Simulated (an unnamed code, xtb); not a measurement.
System: acetic acid, C2H4O2, net charge 0, singlet state. 
Geometry from a B3LYP-D3(BJ)/def2-TZVP (unnamed code) optimisation:
SMILES: CC(O)=O
```xyz
8

C     -0.0002     0.1555     0.0020
O      0.1796     1.3444     0.0215
O     -1.2408    -0.3915    -0.0081
H     -1.8728     0.3444     0.0037
C      1.0672    -0.8999    -0.0128
H      2.0452    -0.4283    -0.0186
H      0.9651    -1.5397     0.8649
H      0.9497    -1.5333    -0.8929
```
Charge 0, spin multiplicity 1.

Harmonic wavenumbers from GFN2-xTB (xtb, at its own minimum), cm⁻¹: 34, 399, 528, 565, 658, 897, 984, 1009, 1158, 1245, 1368, 1440, 1441, 1803, 3036, 3043, 3075, 3455.

Problem. Give the harmonic wavenumbers at B3LYP-D3(BJ)/def2-TZVP (unnamed code, finite differences of forces, unscaled).

Solution. 74, 425, 547, 587, 670, 862, 1000, 1071, 1202, 1339, 1410, 1471, 1478, 1820, 3057, 3114, 3165, 3727 cm⁻¹. Zero-point energy 38.6 kcal/mol.

Problem. From these and the geometry, give the ideal-gas thermochemistry at 298.15 K and 1 atm (rigid rotor, harmonic oscillator).

Solution. Point group C1, rotational symmetry number 1. Rotational constants 11.37, 9.482, 5.339 GHz. S(trans) 38.20, S(rot) 23.84, S(vib) 6.71, S(elec, spin only) 0.00, S 68.7 cal/(mol K). H(298) - H(0) 3.45 kcal/mol; G - E(el) 21.6 kcal/mol. Tabulated S at 1 bar: 67.8 cal/(mol K) (CRC Handbook, as tabulated in the package chemicals); it can hold hindered rotation or other conformers, which this model lacks.
